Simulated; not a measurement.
Job for the program: R-CCSD(T)/aug-cc-pVDZ on CH4O (SMILES CO) with ghost functions, monomers drawn apart or pushed together.

Input:
```yaml
crystal:
  periodic: [false, false, false]
  atoms:
    - {symbol: C, position_ang: [0.08715815, -0.68335750, 3.78807883]}
    - {symbol: O, position_ang: [-0.41551779, 0.52105391, 3.23398005]}
    - {symbol: H, position_ang: [-0.06068914, -1.54070798, 3.12069145]}
    - {symbol: H, position_ang: [-0.46666578, -0.86889116, 4.70780431]}
    - {symbol: H, position_ang: [1.15258659, -0.61279003, 4.03678915]}
    - {symbol: H, position_ang: [0.04027891, 0.68624533, 2.40118279]}
basis:
  gaussian:
    orbitals: aug-cc-pVDZ
    ghost_atoms:
      - {symbol: C, position_ang: [0.68015228, 0.49605873, 0.41921731]}
      - {symbol: O, position_ang: [0.85019996, 0.37850107, -0.68467860]}
magnetization: {spin_polarized: false}
correlation: {method: ccsd_t, electrons: outside_noble_gas}
scf: {lower_state_search: off}
```

The head of its log:

```
WARN dft: RAYON_NUM_THREADS=1 ignored (pool sized by the plan → 1); use --threads N
Functional definition: HF
these checks for a lower state are left out or cut short: stability, starts, cluster_reference, orbital_swaps, neighbouring_geometries, increment
integrals: 0.22 GiB planned
1047 factors; integrals over basis functions are off by at most 1.0e-3 eV
mean field: 0.24 GiB planned
mean field evaluation 1: about -3129.0738 eV, gradient 3.0e1 eV
mean field evaluation 2: about -3129.0740 eV, gradient 3.0e1 eV
mean field evaluation 4: about -3130.9633 eV, gradient 2.7e0 eV
mean field evaluation 8: about -3130.9847 eV, gradient 1.1e-4 eV
mean field -3130.98466786 eV, -115.0615642863 hartree, gradient 1.1e-6 eV, S^2 0.000000; 0 other end points of the search recorded, 0 dependent functions left out
2 core orbitals not correlated
reference -3130.98466786 eV, -115.0615642863 hartree; 7, 7 occupied and 119, 119 virtual orbitals, 1047 factors
```

### Question
Give the final energy of this run.

### Answer
-115.4560 hartree (reference determinant -115.0616, T1 diagnostic 0.011).
